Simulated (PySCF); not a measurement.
The vertical singlet excitations below were computed for one of the candidates. Level of theory: PySCF, TDDFT PBE0/def2-SVPD, vertical, gas phase, core orbitals frozen in the response. Geometries: GFN2-xTB, one conformer each.

```tsv
state	ν̃ (cm⁻¹)	f	main configurations (H = HOMO, L = LUMO)
S1	45610	0.0000	H→L (96%)
S2	52060	0.0010	H→L+1 (98%)
S3	52440	0.0000	H-1→L+2 (97%)
S4	57420	0.061	H-1→L+1 (93%)
S5	58070	0.122	H→L+2 (73%), H-1→L (23%)
S6	59350	0.0018	H→L+3 (99%)
S7	62570	0.0000	H→L+4 (98%)
S8	63360	1.217	H-1→L (70%), H→L+2 (21%)
```

Orbital energies (eV): HOMO-3 -10.68, HOMO-2 -10.16, HOMO-1 -7.52, HOMO -6.91, LUMO 0.58, LUMO+1 0.72, LUMO+2 0.79.

Question: Which candidate is it? All have the formula C5H8.
A. `C=C1[C@@H](C)C1`
B. `C=CCC=C`
C. `CC(=C=C)C`

Answer: C. Its S1, at 5.65 eV, is the lowest among the candidates; the nearest of the others has S1 at 6.43 eV. S1 is HOMO→LUMO (96%). Löwdin shares by element: HOMO carbon 80% or more (atoms not listed hold the other 20%); LUMO carbon 70% or more, hydrogen 6% or more (atoms not listed hold the other 24%). At the same level the other candidates give, for their lowest levels:
- `C=C1C[C@@H]1C`: 6.43 eV (f 0.002); 7.01 eV (f 0.018); 7.14 eV (f 0.197); 7.38 eV (f 0.210); 7.77 eV (f 0.023); T1 4.43 eV; HOMO -7.45, LUMO 0.18 eV
- `C=CCC=C`: 6.51 eV (f 0.298); 6.74 eV (f 0.000); 7.32 eV (f 0.036); 7.57 eV (f 0.047); 7.74 eV (f 0.004); T1 4.36 eV; HOMO -7.41, LUMO -0.14 eV
Triplets come from the Tamm–Dancoff approximation.

Cost: 3 timed runs behind this (TDDFT PBE0/def2-SVPD; inputs of 13 atoms) needed 12 to 21 s of wall time each, on one thread (processor not recorded).
